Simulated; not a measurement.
A run for the program: R-BLYP/def2-TZVPPD on CH6Si (SMILES C[SiH3]). Files ending in .json are basis or fitting sets from the Basis Set Exchange.

Input:
```yaml
crystal:
  periodic: [false, false, false]
  atoms:
    - {symbol: C, position_ang: [1.11895305, 1.07670021, 3.83197967]}
    - {symbol: Si, position_ang: [-0.39966963, 0.04363140, 4.19591900]}
    - {symbol: H, position_ang: [1.97755322, 0.72097348, 4.40444091]}
    - {symbol: H, position_ang: [0.94910423, 2.12298415, 4.09251447]}
    - {symbol: H, position_ang: [1.36591151, 1.02175751, 2.77085055]}
    - {symbol: H, position_ang: [-0.17125663, -1.37908859, 3.83930250]}
    - {symbol: H, position_ang: [-1.56756122, 0.52433511, 3.41589991]}
    - {symbol: H, position_ang: [-0.75393347, 0.10406481, 5.63540630]}
basis:
  gaussian:
    orbitals: def2-TZVPPD.json
hamiltonian:
  xc: {name: BLYP}
scf: {lower_state_search: off}
```

Problem. Predict the final total energy.

Solution. -331.1931 hartree.
